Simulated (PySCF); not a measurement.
**quartet N2H: levels of theory compared**

We compute a comparison of 5 runs (U-r2SCAN/def2-TZVPPD, U-wB97M-V/def2-TZVPPD, UBHLYP/def2-TZVPPD, UM06-L/def2-TZVPPD, UTPSS/def2-TZVPPD) of quartet N2H. The job is set up through a Python script.

Program for the calculation: PySCF 2.14.0.

4 further runs of the same task are left out: 2 that didn't finish, 2 set aside as unsound or not needed.

## Step 1: The molecule

N2H has 3 atoms, charge 0, and is taken as a quartet. SMILES of the parent species: `[N]=N`. The coordinates come from a GFN2-xTB relaxation. That shape belongs to the parent species and isn't relaxed for this state.

Bond lengths: N1–N2 1.164 Å, N2–H3 1.037 Å. Angles: N1–N2–H3 124.8°.

## Step 2: The energy at U-r2SCAN/def2-TZVPPD (run 1)

input.py

```python
from pyscf import gto, dft

system = gto.M(
    atom='''
N      1.351551    -1.210256     0.614577
N     -0.459506    -0.350317    -0.288637
H     -0.892026     1.560574    -0.325940
''',
    verbose=3,
    charge=0,
    spin=3,
    max_memory=1860,
    unit='bohr',
    basis='def2-tzvppd',
)

mf = dft.UKS(system)
mf.xc = 'r2scan'
mf.grids.level = 5
mf.conv_tol = 1e-10
mf.kernel()
if not mf.converged:
    mf = mf.newton().run(mf.mo_coeff, mf.mo_occ)

energy = mf.e_tot
print('Final energy', energy)
```

Started as:

```bash
OMP_NUM_THREADS=1 python input.py
```

Standard output:

```text
WARN: HOMO -0.0878430236935941 >= LUMO -0.401017745733597

WARN: HOMO -0.129630797668277 >= LUMO -0.301133086469676

WARN: HOMO -0.133769887176825 >= LUMO -0.301646768872182

WARN: HOMO -0.134937561761376 >= LUMO -0.294902713585671

WARN: HOMO -0.132655632125754 >= LUMO -0.290260297881204

WARN: HOMO -0.134410069178763 >= LUMO -0.291714762997472

WARN: HOMO -0.134038992203564 >= LUMO -0.2911322149642

WARN: HOMO -0.134125914232982 >= LUMO -0.291147447018652

WARN: HOMO -0.134139448655858 >= LUMO -0.291109346646394

WARN: HOMO -0.134149953511013 >= LUMO -0.291098305711699

WARN: HOMO -0.134150791704172 >= LUMO -0.291098042360709

WARN: HOMO -0.134152630169531 >= LUMO -0.291098188796752

WARN: HOMO -0.134152523804381 >= LUMO -0.291097884190009

WARN: HOMO -0.134152665673703 >= LUMO -0.291098034490538

converged SCF energy = -109.800379638335  <S^2> = 3.7596279  2S+1 = 4.0048111
Final energy -109.80037963833492
```

Run time: 31 s. Hardware: 1 thread of Arm Neoverse V2, shared host; peak memory 0.5 GiB.

## Step 3: The energy at U-wB97M-V/def2-TZVPPD (run 2)

calc.py

```python
from pyscf import gto, dft

mol = gto.M(
    atom='N 0.715210 -0.640440 0.325220; N -0.243160 -0.185380 -0.152740; H -0.472040 0.825820 -0.172480',
    max_memory=1860,
    charge=0,
    spin=3,
    basis='def2-tzvppd',
    verbose=3,
)

mf = dft.UKS(mol)
mf.xc = 'wb97m-v'
mf.nlcgrids.level = 1
mf.grids.level = 5
mf.conv_tol = 1e-10
mf.kernel()
if not mf.converged:
    mf = mf.newton().run(mf.mo_coeff, mf.mo_occ)

energy = mf.e_tot
print('E = %.10f Eh' % energy)
```

Started as:

```bash
OMP_NUM_THREADS=1 python calc.py
```

Standard output:

```text
WARN: HOMO -0.0384458524305131 >= LUMO -0.412606401793538

converged SCF energy = -109.812691796977  <S^2> = 3.7570433  2S+1 = 4.0035201
E = -109.8126917970 Eh
```

It took 49 s on 1 thread of Arm Neoverse V2, shared host; peak memory 0.5 GiB.

Runs 3 to 4 aren't shown in full; the table further down has their settings and results.

## Step 4: A single-point energy at UTPSS/def2-TZVPPD (run 5)

input.py

```python
from pyscf import gto, dft

system = gto.M(
    atom=[
    ('N', (0.715210, -0.640440, 0.325220)),
    ('N', (-0.243160, -0.185380, -0.152740)),
    ('H', (-0.472040, 0.825820, -0.172480)),
],
    spin=3,
    basis='def2-tzvppd',
    verbose=4,
    max_memory=1860,
    charge=0,
)

ks = dft.UKS(system, xc='tpss')
ks.conv_tol = 1e-10
ks.grids.level = 5
ks.kernel()
if not ks.converged:
    ks = ks.newton().run(ks.mo_coeff, ks.mo_occ)

e_final = ks.e_tot
print(f'total energy: {e_final:.8f} hartree')
```

Started as:

```bash
OMP_NUM_THREADS=1 python input.py
```

Standard output:

```text
PySCF version 2.14.0

[... 59 lines left out ...]
[... the frontier-level lines of each cycle are left out ...]
[... 17 lines left out ...]
[... 17 lines left out ...]
[... 17 lines left out ...]
[... 1 line left out ...]
cycle= 11 E= -109.87321863483  delta_E= -6.42e-10  |g|= 1.41e-05  |ddm|= 3.58e-05


cycle= 12 E= -109.873218634929  delta_E= -9.83e-11  |g|= 1.68e-06  |ddm|= 1.92e-05


Extra cycle  E= -109.873218634923  delta_E= 6.11e-12  |g|= 4.07e-06  |ddm|= 3.69e-06
converged SCF energy = -109.873218634923  <S^2> = 3.7563  2S+1 = 4.0031487
total energy: -109.87321863 hartree
```

Wall time 30 s (1 thread of Arm Neoverse V2, shared host); peak memory 0.5 GiB.

## Step 5: All runs side by side

| run | level | nlc grid | energy (Eh) | dipole moment (D) | HOMO energy (eV) | ⟨S²⟩ | wall time |
| --- | --- | --- | --- | --- | --- | --- | --- |
| 1 | U-r2SCAN/def2-TZVPPD | – | -109.800380 | 1.26 | -3.65 | 3.760 | 31 s |
| 2 | U-wB97M-V/def2-TZVPPD | 1 | -109.812692 | 1.52 | -7.19 | 3.757 | 49 s |
| 3 | UBHLYP/def2-TZVPPD | – | -109.797212 | 1.81 | -6.45 | 3.762 | 14 s |
| 4 | UM06-L/def2-TZVPPD | – | -109.840543 | 1.12 | -3.35 | 3.762 | 31 s |
| 5 | UTPSS/def2-TZVPPD | – | -109.873219 | 1.27 | -3.38 | 3.756 | 30 s |

## Step 6: Results

```
                                 quantity          value
                      run 5: total energy  -109.87322 Eh
                     run 5: dipole moment         1.27 D
run 5: HOMO energy (highest over α and β)       -3.38 eV
                              run 5: ⟨S²⟩          3.756
```

**Reading.** The dipole moment (its size) runs from 1.12 D (UM06-L/def2-TZVPPD) to 1.81 D (UBHLYP/def2-TZVPPD). Totals of different functionals can't be ranked against each other. All runs together took 2.6 min, the longest 49 s.
